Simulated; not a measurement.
The multiplicity was assumed; other spin states weren't computed.

## H12MnO6 (charge +2) (charge 2, multiplicity 6)

Level of theory: r2SCAN-D4/def2-TZVP // PBE-D3(BJ)/def2-SVP.

```
Property                                                               Result
-------------------------------------  --------------------------------------
highest occupied spin orbital                                       -14.03 eV
charge on the central atom (Mulliken)                                  1.15 e
total energy                                                    -1609.1448 Ha
cost                                   about 70 core-seconds (a rough figure)
```

```xyz
19

Mn     0.0007    -0.0018     0.0011
O      2.1862    -0.0009    -0.0043
H      2.7753     0.7802    -0.0066
H      2.7785    -0.7797    -0.0047
O      0.0030     2.1840    -0.0005
H      0.0023     2.7753     0.7790
H      0.0039     2.7739    -0.7810
O      0.0014     0.0023     2.1867
H      0.7808     0.0028     2.7780
H     -0.7791     0.0044     2.7767
O     -2.1850     0.0010     0.0028
H     -2.7747     0.7816     0.0029
H     -2.7766    -0.7783     0.0015
O     -0.0039    -2.1872     0.0013
H     -0.0033    -2.7783     0.7809
H     -0.0053    -2.7775    -0.7789
O     -0.0013    -0.0011    -2.1846
H      0.7784     0.0007    -2.7756
H     -0.7815    -0.0014    -2.7748
```
Charge +2, spin multiplicity 6.
